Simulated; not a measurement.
Breaking the C1–F2 bond in CF (multiplicity 2 held). Energies count from the point at 1.275 Å.


Signs of static correlation in cc-pVTZ, with CASSCF(11,8), from runs.

| R (Å) | T1 of restricted CCSD | ⟨S²⟩ of UHF | largest double amplitude of restricted CCSD | weight of the CASSCF reference in MRCISD | CASSCF natural occupations |
|---|---|---|---|---|---|
| 1.020 | 0.015 | 0.759 | 0.079 | 0.944 | 2.00 2.00 1.99 1.99 1.98 1.00 0.02 0.01 |
| 1.148 | 0.019 | 0.761 | 0.088 | 0.942 | 2.00 2.00 1.99 1.98 1.98 1.01 0.03 0.02 |
| 1.275 | 0.022 | 0.762 | 0.091 | 0.940 | 2.00 2.00 1.99 1.98 1.97 1.01 0.03 0.03 |
| 1.403 | 0.026 | 0.763 | 0.085 | 0.939 | 2.00 2.00 1.99 1.97 1.97 1.01 0.04 0.03 |
| 1.531 | 0.029 | 0.763 | 0.070 | 0.937 | 2.00 1.99 1.99 1.97 1.96 1.01 0.05 0.03 |
| 1.722 | 0.034 | 0.766 | (withheld) | 0.936 | 2.00 1.99 1.99 1.96 1.93 1.01 0.08 0.05 |
| 1.913 | 0.040 | 1.310 | 0.141 | 0.937 | 2.00 1.99 1.97 1.94 1.87 1.01 0.14 0.08 |
| 2.232 | 0.062 | 1.636 | (withheld) | 0.937 | 2.00 1.99 1.96 1.91 1.70 1.01 0.30 0.12 |
| 2.551 | 0.153 | 1.721 | 0.269 | 0.939 | 2.00 2.00 1.95 1.93 1.43 1.00 0.57 0.11 |
| 2.934 | 0.315 | 1.751 | 0.137 | 0.941 | 2.00 2.00 2.00 1.95 1.19 1.00 0.81 0.05 |
| 3.444 | 0.428 | 1.762 | 0.125 | 0.941 | 2.00 2.00 2.00 1.95 1.08 1.00 0.92 0.05 |
| 4.081 | 0.474 | 1.762 | 0.127 | 0.941 | 2.00 2.00 2.00 1.95 1.03 1.00 0.97 0.05 |
| 5.102 | 0.474 | 1.762 | 0.126 | 0.941 | 2.00 2.00 2.00 1.95 1.00 1.00 1.00 0.05 |

**Question.** Fill in the missing entries.

**Answer.** 
- 1.722, largest double amplitude of restricted CCSD: 0.101
- 2.232, largest double amplitude of restricted CCSD: 0.219

Doubts at one or more of the structures used: a restricted determinant that unrestricted orbitals would lower (RO-CCSD(T)/cc-pVTZ); T1 above 0.05 (RO-CCSD(T)/cc-pVTZ, U-CCSD(T)/cc-pVTZ); other coupled-cluster roots lie near (RO-CCSD(T)/cc-pVTZ); a spin-contaminated determinant (U-CCSD(T)/cc-pVTZ); the program's own flag: large difference (U-CCSD(T)/cc-pVTZ).
